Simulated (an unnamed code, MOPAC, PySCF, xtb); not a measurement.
Dimer: CH4 (SMILES C) (first 5 atoms) with C2H6 (SMILES CC); geometry from B3LYP-D3(BJ)/def2-TZVP, rigid monomers moved along the line of their centres of mass till C1···H9 is 2.77 Å.
(charge 0, multiplicity 1):
```xyz
13

C     -0.028     0.023     0.129
H     -0.985    -0.496     0.093
H      0.267     0.311    -0.879
H     -0.119     0.912     0.751
H      0.727    -0.638     0.554
C     -0.400    -0.653     3.627
C      0.427     0.630     3.601
H      0.197    -1.502     3.964
H     -0.787    -0.894     2.635
H     -1.253    -0.561     4.302
H      0.813     0.874     4.593
H     -0.169     1.479     3.261
H      1.281     0.538     2.927
```

Monomers are frozen at their geometry in the pair; levels with a basis set take the counterpoise correction. Rows marked so take none.

Correlated levels freeze the cores. Rows in 6-31G* carry no dispersion term and start afresh at each structure (6-31G* with six Cartesian d functions). MP2/6-31G* freezes PySCF's default core. The state that PM3 reach isn't checked.

Run with the unnamed code (Gaussian orbitals); MOPAC for PM3 (differences of heats of formation); PySCF for 6-31G* rows, the dispersion terms; xtb for the GFN methods.

```
level                           interaction energy (kcal/mol)
------------------------------  -----------------------------
PM3                                                     -0.94
GFN2-xTB                                                -0.09
HF/6-31G* (no counterpoise)                              1.53
PBE-D3(BJ)/def2-TZVPPD                                  -0.66
B3LYP/6-31G* (no counterpoise)                           0.87
B3LYP-D3(BJ)/def2-TZVPPD                                -0.48
PBE0/def2-TZVPPD                                         0.50
MP2/6-31G*                                                [?]
CCSD(T)/aug-cc-pVDZ                                       [?]
```

**Question.** Complete the blanks.

**Answer.** 
- MP2/6-31G*, interaction energy (kcal/mol): 0.80
- CCSD(T)/aug-cc-pVDZ, interaction energy (kcal/mol): -0.24

The unnamed code is a program for electronic structure.
